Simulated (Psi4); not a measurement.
# CH2F2N (SMILES N[C](F)F) at U-wB97M-V/cc-pVDZ (sweep point 7)

Wanted: a single-point energy of CH2F2N. Input form: a Python script.

Program for the calculation: Psi4 1.11.

6 further runs of the same task are left out: 6 set aside as unsound or not needed.

### 1 The molecule

The species is CH2F2N (6 atoms), meant as a doublet with charge 0. As SMILES, `N[C](F)F`. The shape is that of a GFN2-xTB optimisation. This is one conformer, not always the lowest.

Bond lengths: N1–C2 1.374 Å, C2–F3 1.353 Å, C2–F4 1.350 Å, N1–H5 1.011 Å, N1–H6 1.009 Å. Angles: N1–C2–F3 116.0°, N1–C2–F4 115.5°, F3–C2–F4 109.4°, C2–N1–H5 116.4°, C2–N1–H6 115.8°, H5–N1–H6 115.4°.

### 2 The energy at U-wB97M-V/cc-pVDZ (sweep point 7)

The input, calc.py:

```python
import psi4

psi4.set_memory(1600000000)
psi4.set_num_threads(1)
psi4.set_output_file('run.log', False)

mol = psi4.geometry("""
0 2
N     -0.10520105     1.44603733     0.30664586
C     -0.81269562    -1.03165818    -0.01456979
F      0.30084440    -2.72825430     1.54220549
F     -0.72607057    -1.89819210    -2.41312357
H      0.39285516     2.39936636    -1.27291952
H      0.95026768     1.81271979     1.85178042
units bohr
symmetry c1
""")

options = {'basis': 'cc-pVDZ', 'reference': 'uks', 'puream': True, 'scf_type': 'pk', 'dft_radial_points': 150, 'dft_spherical_points': 974, 'maxiter': 150}
psi4.set_options(options)

result = psi4.energy("wb97m-v", molecule=mol)
print(f'wb97m-v energy: {result:.10f} Eh')
for k, v in sorted(psi4.core.scalar_variables().items()):
    print(f'{k:45s} {v:18.10f}')
```

Run with:

```console
$ python calc.py
```

run.log:

```text
h
    h
    h

    -----------------------------------------------------------------------

    Memory:     1.5 GiB
    Threads:    1
                ecpint, einsums, f̶o̶r̶t̶e̶, gauxc, gcp, g̶d̶m̶a̶, geometric, g̶p̶u̶_̶d̶f̶c̶c̶,
                i̶n̶t̶e̶g̶r̶a̶t̶o̶r̶x̶x̶, i̶p̶i̶, libefp, m̶d̶i̶, m̶p̶2̶d̶, m̶r̶c̶c̶, ooo,
                o̶p̶e̶n̶f̶e̶r̶m̶i̶o̶n̶p̶s̶i̶4̶, pcmsolver, p̶s̶i̶4̶f̶o̶c̶k̶c̶i̶, p̶s̶i̶x̶a̶s̶,
                p̶y̶e̶i̶n̶s̶u̶m̶s̶, r̶e̶s̶p̶, s̶i̶m̶i̶n̶t̶, s̶n̶s̶m̶p̶2̶,
                v̶2̶r̶d̶m̶_̶c̶a̶s̶s̶c̶f̶

   => Loading Basis Set <=

    Name: CC-PVDZ
    Role: ORBITAL
    Keyword: BASIS

         ---------------------------------------------------------
                                   SCF
                              UKS Reference
                        1 Threads,   1525 MiB Core
         ---------------------------------------------------------

  ==> Geometry <==

    Molecular point group: c1
    Full point group: C1

    Geometry (in Bohr), charge = 0, multiplicity = 2:

       Center              X                  Y                   Z               Mass
    ------------   -----------------  -----------------  -----------------  -----------------
         N            0.166711798609     2.593963856080     0.486050843022    14.003074004430
         C           -0.540782771391     0.116268346080     0.164835193022    12.000000000000
         F            0.572757248609    -1.580327773920     1.721610473022    18.998403162730
         F           -0.454157721391    -0.750265573920    -2.233718586978    18.998403162730
         H            0.664768008609     3.547292886080    -1.093514536978     1.007825032230
         H            1.222180528609     2.960646316080     2.031185403022     1.007825032230

  Running in c1 symmetry.

  Rotational constants: A =      0.34191  B =      0.33483  C =      0.17478 [cm^-1]
  Rotational constants: A =  10250.19007  B =  10038.08076  C =   5239.87174 [MHz]
  Nuclear repulsion =  124.503114725251763

  Charge       = 0
  Multiplicity = 2
  Electrons    = 33
  Nalpha       = 17
  Nbeta        = 16

  ==> Algorithm <==

  SCF Algorithm Type is PK.
  DIIS enabled.
  MOM disabled.
  Fractional occupation disabled.
  Guess Type is SAD.
  Energy threshold   = 1.00e-06
  Density threshold  = 1.00e-06
  Integral threshold = 1.00e-12

  ==> Primary Basis <==

  Basis Set: CC-PVDZ
    Blend: CC-PVDZ
    Number of shells: 30
    Number of basis functions: 66
    Number of Cartesian functions: 70
    Spherical Harmonics?: true
    Max angular momentum: 2

  ==> DFT Potential <==

   => LibXC <=

    Version 7.1.2

   => Composite Functional: WB97M-V <=

    wB97M-V Hyb-GGA Exchange-Correlation Functional

    Deriv               =              1
    GGA                 =           TRUE
    Meta                =           TRUE

    Exchange Hybrid     =           TRUE
    MP2 Hybrid          =          FALSE

   => Exchange-Correlation Functionals <=

    1.0000   wB97M-V exchange-correlation functional

   => Exact (HF) Exchange <=

    0.8500            HF,LR [omega = 0.3000]
    0.1500               HF

   => LibXC Density Thresholds  <==

    XC_HYB_MGGA_XC_WB97M_V:  1.00E-13

   => VV10 Non-Local Parameters <=

    VV10 B              =     6.0000E+00
    VV10 C              =     1.0000E-02

   => Molecular Quadrature <=

    Radial Scheme          =       TREUTLER
    Pruning Scheme         =           NONE
    Nuclear Scheme         =       TREUTLER

    Blocking Scheme        =         OCTREE
    BS radius alpha        =              1
    Pruning alpha          =              1
    Radial Points          =            150
    Spherical Points       =            974
    Total Points           =         830797
    Total Blocks           =           5645
    Max Points             =            256
    Max Functions          =             66
    Weights Tolerance      =       1.00E-15

  ==> Integral Setup <==

  Using in-core PK algorithm.
   Calculation information:
      Number of atoms:                   6
      Number of AO shells:              30
      Number of primitives:             98
      Number of atomic orbitals:        70
      Number of basis functions:        66

      Integral cutoff                 1.00e-12
      Number of threads:                 1

  Performing in-core PK
  Using 7336098 doubles for integral storage.
  We computed 107810 shell quartets total.
  Whereas there are 108345 unique shell quartets.

  Computing range-separated integrals for PK
  We computed 107810 wK shell quartets total.
  Whereas there are 108345 wK unique shell quartets.

  ==> DiskJK: Disk-Based J/K Matrices <==

    J tasked:                  Yes
    K tasked:                  Yes
    wK tasked:                 Yes
    Omega:               3.000E-01
    Memory [MiB]:              144
    Schwarz Cutoff:          1E-12

  Cached 25.0% of DFT collocation blocks in 0.829 [GiB].

  Minimum eigenvalue in the overlap matrix is 8.0347742708E-03.
  Reciprocal condition number of the overlap matrix is 1.8120904829E-03.
    Using symmetric orthogonalization.

  ==> Pre-Iterations <==

  SCF Guess: Superposition of Atomic Densities via on-the-fly atomic UHF (no occupation information).

   -------------------------
    Irrep   Nso     Nmo
   -------------------------
     A         66      66
   -------------------------
    Total      66      66
   -------------------------

  ==> Iterations <==

                        Total Energy        Delta E     RMS |[F,P]|

   @UKS iter SAD:  -293.08743999405260   -2.93087e+02   0.00000e+00
   @UKS iter   1:  -293.49521255726870   -4.07773e-01   8.07586e-03 ADIIS/DIIS
   @UKS iter   2:  -293.52749268643618   -3.22801e-02   7.08272e-03 ADIIS/DIIS
   @UKS iter   3:  -293.60798901799831   -8.04963e-02   4.86787e-04 ADIIS/DIIS
   @UKS iter   4:  -293.60852600124809   -5.36983e-04   1.83350e-04 ADIIS/DIIS
   @UKS iter   5:  -293.60860881607573   -8.28148e-05   8.55194e-05 DIIS
   @UKS iter   6:  -293.60862355959506   -1.47435e-05   2.43077e-05 DIIS
   @UKS iter   7:  -293.60862597191800   -2.41232e-06   8.76221e-06 DIIS
   @UKS iter   8:  -293.60862657327652   -6.01359e-07   2.40508e-06 DIIS
   @UKS iter   9:  -293.60862662069349   -4.74170e-08   6.57632e-07 DIIS
  Energy and wave function converged.

  ==> Post-Iterations <==

   Electrons on quadrature grid:
      Nalpha   =   16.9999999803 ; deviation = -1.971e-08
      Nbeta    =   15.9999999807 ; deviation = -1.931e-08
      Ntotal   =   32.9999999610 ; deviation = -3.902e-08

   @Spin Contamination Metric:   2.208829246E-03
   @S^2 Expected:                7.500000000E-01
   @S^2 Observed:                7.522088292E-01
   @S   Expected:                5.000000000E-01
   @S   Observed:                5.000000000E-01

    Orbital Energies [Eh]
    ---------------------

    Alpha Occupied:

       1A    -24.933141     2A    -24.930854     3A    -14.545708
       4A    -10.522619     5A     -1.392233     6A     -1.336149
       7A     -1.053384     8A     -0.778904     9A     -0.684191
      10A     -0.666387    11A     -0.619896    12A     -0.606785
      13A     -0.539853    14A     -0.533209    15A     -0.508308
      16A     -0.427098    17A     -0.272309

    Alpha Virtual:

      18A      0.131341    19A      0.168527    20A      0.272549
      21A      0.291912    22A      0.410415    23A      0.546319
      24A      0.564716    25A      0.586714    26A      0.623660
      27A      0.652198    28A      0.698534    29A      0.852179
      30A      0.893851    31A      0.953701    32A      1.093344
      33A      1.139366    34A      1.182250    35A      1.209848
      36A      1.296526    37A      1.377513    38A      1.409340
      39A      1.444817    40A      1.486702    41A      1.510830
      42A      1.542620    43A      1.656224    44A      1.739925
      45A      1.782388    46A      1.828226    47A      1.871327
      48A      2.145848    49A      2.183857    50A      2.345880
      51A      2.460679    52A      2.465588    53A      2.501153
      54A      2.647719    55A      2.879398    56A      2.993368
      57A      3.666719    58A      3.670539    59A      3.677712
      60A      3.693698    61A      3.721072    62A      3.865354
      63A      3.967563    64A      4.070257    65A      4.176986
      66A      4.224136

    Beta Occupied:

       1A    -24.930105     2A    -24.927553     3A    -14.541881
       4A    -10.508348     5A     -1.383356     6A     -1.328386
       7A     -1.044427     8A     -0.761287     9A     -0.676169
      10A     -0.656124    11A     -0.599694    12A     -0.590807
      13A     -0.532917    14A     -0.519210    15A     -0.505160
      16A     -0.401448

    Beta Virtual:

      17A      0.058821    18A      0.138833    19A      0.171249
      20A      0.288936    21A      0.306701    22A      0.425562
      23A      0.563072    24A      0.587643    25A      0.597144
      26A      0.629356    27A      0.668964    28A      0.707524
      29A      0.862608    30A      0.900837    31A      0.957643
      32A      1.107521    33A      1.161552    34A      1.195012
      35A      1.222020    36A      1.304460    37A      1.386485
      38A      1.419290    39A      1.451461    40A      1.515406
      41A      1.529121    42A      1.551549    43A      1.661648
      44A      1.752262    45A      1.796563    46A      1.840783
      47A      1.880617    48A      2.158768    49A      2.193568
      50A      2.348528    51A      2.470115    52A      2.474455
      53A      2.509553    54A      2.656905    55A      2.888884
      56A      3.002409    57A      3.672188    58A      3.676382
      59A      3.684986    60A      3.700214    61A      3.727348
      62A      3.873772    63A      3.977127    64A      4.076143
      65A      4.184141    66A      4.231498

    Final Occupation by Irrep:
              A
    DOCC [    16 ]
    SOCC [     1 ]
    NA   [    17 ]
    NB   [    16 ]

  @UKS Final Energy:  -293.60862662069349

   => Energetics <=

    Nuclear Repulsion Energy =            124.5031147252517627
    One-Electron Energy =                -652.5190829532766656
    Two-Electron Energy =                 258.9600121334916025
    DFT Exchange-Correlation Energy =     -24.6878724952569222
    Empirical Dispersion Energy =           0.0000000000000000
    VV10 Nonlocal Energy =                  0.1352019690967375
    Total Energy =                       -293.6086266206934852

  UHF NO Occupations:
  HONO-2 :   15  A 1.9998269
  HONO-1 :   16  A 1.9993231
  HONO-0 :   17  A 1.0000000
  LUNO+0 :   18  A 0.0006769
  LUNO+1 :   19  A 0.0001731
  LUNO+2 :   20  A 0.0001168
  LUNO+3 :   21  A 0.0000483

Computation Completed

Properties will be evaluated at   0.000000,   0.000000,   0.000000 [a0]

Properties computed using the SCF density matrix

 Multipole Moments:

 ------------------------------------------------------------------------------------
     Multipole            Electronic (a.u.)      Nuclear  (a.u.)        Total (a.u.)
 ------------------------------------------------------------------------------------

 L = 1.  Multiply by 2.5417464519 to convert [e a0] to [Debye]
 Dipole X            :         -0.3503084            0.8766302            0.5263218
 Dipole Y            :         -3.4972237            4.3879561            0.8907324
 Dipole Z            :         -0.6491046            0.7200649            0.0709603
 Magnitude           :                                                    1.0370411

 ------------------------------------------------------------------------------------

	total time  =        153 seconds =       2.55 minutes
```

The script printed:

```text
wb97m-v energy: -293.6086266207 Eh
CURRENT ENERGY                                   -293.6086266207
CURRENT REFERENCE ENERGY                         -293.6086266207
DD SOLVATION ENERGY                                 0.0000000000
DFT FUNCTIONAL TOTAL ENERGY                      -293.6086266207
DFT TOTAL ENERGY                                 -293.6086266207
DFT VV10 ENERGY                                     0.1352019691
DFT XC ENERGY                                     -24.6878724953
GRID ELECTRONS ALPHA                               16.9999999803
GRID ELECTRONS BETA                                15.9999999807
GRID ELECTRONS TOTAL                               32.9999999610
NUCLEAR REPULSION ENERGY                          124.5031147253
ONE-ELECTRON ENERGY                              -652.5190829533
PCM POLARIZATION ENERGY                             0.0000000000
PE ENERGY                                           0.0000000000
SCF ITERATION ENERGY                             -293.6086266207
SCF ITERATIONS                                      9.0000000000
SCF TOTAL ENERGY                                 -293.6086266207
TWO-ELECTRON ENERGY                               258.9600121335
XC GRID RADIAL POINTS                             150.0000000000
XC GRID SPHERICAL POINTS                          974.0000000000
XC GRID TOTAL POINTS                           830797.0000000000
```

Run time: 2.6 min. Hardware: 1 thread of Intel Xeon Platinum 8259CL at 2.50GHz (Skylake/Cascade Lake), shared host; peak memory 1.2 GiB.

### 3 Outcome

At U-wB97M-V/cc-pVDZ (sweep point 7):

| quantity | value |
| --- | --- |
| total energy | -293.60863 Eh |
| dipole moment | 2.64 D |
| HOMO energy (highest over α and β) | -7.41 eV |
| LUMO energy (lowest over α and β) | 1.60 eV |
| ⟨S²⟩ | 0.752 |
